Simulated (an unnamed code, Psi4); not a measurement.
**Worked example: vertical ionisation energy of C3H8O2 (2-methoxyethanol)**

C3H8O2 has 13 atoms, charge 0, and is taken as a singlet. SMILES: `COCCO`. The shape is that of a PBE0-D4/def2-TZVP optimisation. This is one conformer, not always the lowest.

Both states at this one shape; open shells run unrestricted unless said. 1 Eh = 27.2114 eV.

| level | program | singlet C3H8O2 (Eh) | doublet [C3H8O2]+ (Eh) |
| --- | --- | --- | --- |
| HF/3-21G | unnamed code | -266.467856 | -266.136798 |
| MP2/cc-pVDZ, 5 core orbitals frozen | Psi4 | -268.778874 | -268.399262 |
| CCSD/cc-pVDZ, 5 core orbitals frozen | unnamed code | -268.831473 | -268.464578 |

Task: Work out the vertical ionisation energy at each level.

Result: 
1. HF/3-21G: -266.136798 − (-266.467856) = 0.331058 Eh = 9.01 eV.
2. MP2/cc-pVDZ: -268.399262 − (-268.778874) = 0.379612 Eh = 10.33 eV.
3. CCSD/cc-pVDZ: -268.464578 − (-268.831473) = 0.366895 Eh = 9.98 eV.

No measured value is set beside it here; the levels span 9.01 to 10.33 eV. Hartree–Fock favours the state with fewer electron pairs, since it lacks pair correlation.

Wall time of the runs with 13 atoms in the input: unnamed code (4 runs), 0.72 s to 4.7 min each on one thread of Arm Neoverse V2. The times give a sense of scale. The hosts were shared with other jobs. The unnamed code was a development build.
